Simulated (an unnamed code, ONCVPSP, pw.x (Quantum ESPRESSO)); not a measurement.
# pw.x on sc At: one setting changed

Potential: optimised norm-conserving Vanderbilt (ONCV), ONCVPSP 4.0.1.1 (patched build), PBE; core [Kr] 4d10 4f14, reference 5s2 5p6 5d10 6s2 6p5; waves: 5s+6s: rc 1.35 bohr, ncon 3, nbas 7, qcut 9.4 1/bohr, 2 projectors; 5p+6p: rc 1.40 bohr, ncon 4, nbas 7, qcut 10 1/bohr, 2 projectors; 5d: rc 1.65 bohr, ncon 4, nbas 8, qcut 8 1/bohr, 3 projectors, debl 1.9 Ha; f scattering state at 0.12 Ha: rc 1.30 bohr, ncon 5, nbas 8, qcut 8.1 1/bohr, 1 projector; local part: polynomial inside 0.95 bohr (lpopt 5, dvloc0 0 Ha); core correction: Teter function, fcfact 3.5, rcfact 1.1.

The reference run (k-mesh 9³, cutoffs 95/380 Ry, Fermi–Dirac 0.01 Ry, mixing_beta 0.4, conv_thr 1e-9, no spin) gives 0.11 GPa at 46.337 Å³/atom, where all-electron LAPW gives 0.12 GPa. This run, with its own iteration cap, changes degauss to 0.005.

```
&control
  calculation='scf', prefix='x', pseudo_dir='./', outdir='./tmp', tstress=.true., disk_io='none'
/
&system
  ibrav=0, nat=1, ntyp=1, ecutwfc=95, ecutrho=380, nbnd=21,
  occupations='smearing', smearing='fd', degauss=0.005
/
&electrons
  conv_thr=1e-09, mixing_beta=0.4, electron_maxstep=60
/
ATOMIC_SPECIES
At 1.0 At.UPF
CELL_PARAMETERS angstrom
  3.59177650 0.00000000 0.00000000
  0.00000000 3.59177650 0.00000000
  0.00000000 0.00000000 3.59177650
ATOMIC_POSITIONS crystal
At 0.0000 0.0000 0.0000
K_POINTS automatic
9 9 9 0 0 0
```

```bash
pw.x < At.scf.in > At.scf.out
```

Task: How does the run end?

Result: It converges in 7 iterations; the free energy moves by +30.6 meV/atom and the pressure by -0.18 GPa. In a metal, with Fermi–Dirac smearing, F lies below its zero-width value by a term in the square of the width.

```
Message from routine setup:
     using ibrav=0 with symmetry is DISCOURAGED, use correct ibrav instead
     lattice parameter (alat)  =       6.7875  a.u.
     unit-cell volume          =     312.6976 (a.u.)^3
     number of electrons       =        25.00
     number of Kohn-Sham states=           21
     kinetic-energy cutoff     =      95.0000  Ry
     charge density cutoff     =     380.0000  Ry
     scf convergence threshold =      1.0E-09
     Exchange-correlation= PBE
     number of k points=    35  Fermi-Dirac smearing, width (Ry)=  0.0050
     iteration #  1     ecut=    95.00 Ry     beta= 0.40
     c_bands:  1 eigenvalues not converged
     total energy              =    -537.37397514 Ry
     estimated scf accuracy    <       0.00072559 Ry
     iteration #  2     ecut=    95.00 Ry     beta= 0.40
     total energy              =    -537.37408027 Ry
     estimated scf accuracy    <       0.00019879 Ry
     iteration #  3     ecut=    95.00 Ry     beta= 0.40
     total energy              =    -537.37410414 Ry
     estimated scf accuracy    <       0.00001377 Ry
     iteration #  4     ecut=    95.00 Ry     beta= 0.40
     total energy              =    -537.37410617 Ry
     estimated scf accuracy    <       0.00000033 Ry
     iteration #  5     ecut=    95.00 Ry     beta= 0.40
     total energy              =    -537.37410623 Ry
     estimated scf accuracy    <       0.00000029 Ry
     iteration #  6     ecut=    95.00 Ry     beta= 0.40
     total energy              =    -537.37410628 Ry
     estimated scf accuracy    <          3.0E-09 Ry
     iteration #  7     ecut=    95.00 Ry     beta= 0.40
     the Fermi energy is     7.6952 ev
!    total energy              =    -537.37410628 Ry
     estimated scf accuracy    <          6.8E-10 Ry
     smearing contrib. (-TS)   =      -0.00155637 Ry
     The total energy is F=E-TS. E is the sum of the following terms:
     one-electron contribution =    -412.88219333 Ry
     hartree contribution      =     187.28999304 Ry
     xc contribution           =     -50.51806641 Ry
     ewald contribution        =    -261.26228321 Ry
     convergence has been achieved in   7 iterations
          total   stress  (Ry/bohr**3)                   (kbar)     P=       -0.75
     Message from routine punch:
     Nothing written, as per user request (disk_io='none')
```

The run took about 96 s on one core of a shared host (Neoverse-N1, 64 threads, 124 GiB, load 50).

The version of Quantum ESPRESSO was 7.5.
